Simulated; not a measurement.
A nudged elastic band was laid between two geometries of BH5O (7 atoms, charge 0, multiplicity 1).

All numbers below come from RKS B3LYP-D4/def2-SVP.

```
movable images  : 9
climbing image  : yes
spring          : 5.0 eV/Å²
optimiser       : quadratic models (default)
start path      : through a guess of the saddle point
force threshold : 0.03 eV/Å
iteration limit : 60
end points      : relaxed
```

Image 0:

```xyz
7
Properties=species:S:1:pos:R:3
B -0.018 -0.007 0.064
H -0.390 0.496 1.113
H 1.139 0.215 -0.236
H -0.818 0.046 -0.849
O 0.014 -1.673 0.407
H -0.878 -1.947 0.672
H 0.585 -1.818 1.178
```

Image 10:

```xyz
7
Properties=species:S:1:pos:R:3
B -0.009 -0.173 -0.996
H 0.318 -1.353 3.360
H 0.953 0.551 -1.066
H -0.786 -0.313 -1.915
O -0.190 -0.834 0.166
H -0.972 -1.402 0.176
H 0.320 -1.162 2.623
```

Q: Which bonds break or form, and what moves?

A: Bonds broken: B1–H2, O5–H7. Bonds formed: H2–H7. BH5O becomes BH3O + H2.

Q: Give the energies along the band, and the barrier.

A: The forces met the threshold. The highest image is number 3 of 0 to 10, 92.8 kJ/mol above the first end and 167.7 kJ/mol above the last; the last end lies 74.9 kJ/mol below the first. Neighbouring images differ by up to 1.2 eV, so the band resolves the path poorly. A vibrational analysis at the climbing image gives one clearly imaginary mode, 1371i cm⁻¹: a first-order saddle point. The orbitals stay closed-shell, which can raise the energy where a bond breaks towards radicals; this wasn't checked here.

| image | path coordinate (Å) | energy (kJ/mol) | B1–H2 (Å) | O5–H7 (Å) | H2–H7 (Å) |
| --- | --- | --- | --- | --- | --- |
| 0 | 0.00 | 0.0 | 1.22 | 0.97 | 2.51 |
| 1 | 0.60 | 1.9 | 1.22 | 0.97 | 2.31 |
| 2 | 1.19 | 20.2 | 1.23 | 0.98 | 1.71 |
| 3 | 1.79 | 92.8 | 1.36 | 1.27 | 1.03 |
| 4 | 2.50 | -24.1 | 1.93 | 1.99 | 0.77 |
| 5 | 3.21 | -65.4 | 2.54 | 2.58 | 0.76 |
| 6 | 3.92 | -71.2 | 3.21 | 2.95 | 0.76 |
| 7 | 4.63 | -72.4 | 3.67 | 2.74 | 0.76 |
| 8 | 5.34 | -73.5 | 4.04 | 2.61 | 0.76 |
| 9 | 6.05 | -74.3 | 4.33 | 2.54 | 0.76 |
| 10 | 6.76 | -74.9 | 4.52 | 2.53 | 0.76 |

Q: What is the geometry of the highest image?

A: 
```xyz
7
Properties=species:S:1:pos:R:3
B 0.073 -0.258 0.007
H -0.040 0.178 1.290
H 1.133 0.158 -0.383
H -0.956 0.056 -0.542
O 0.146 -1.780 0.422
H -0.717 -2.191 0.276
H -0.005 -0.850 1.279
```

Run time: 66 s on 1 thread of AMD EPYC 9R45 96-Core Processor (Zen 5), with other jobs on the host, peak memory 0.12 GiB.
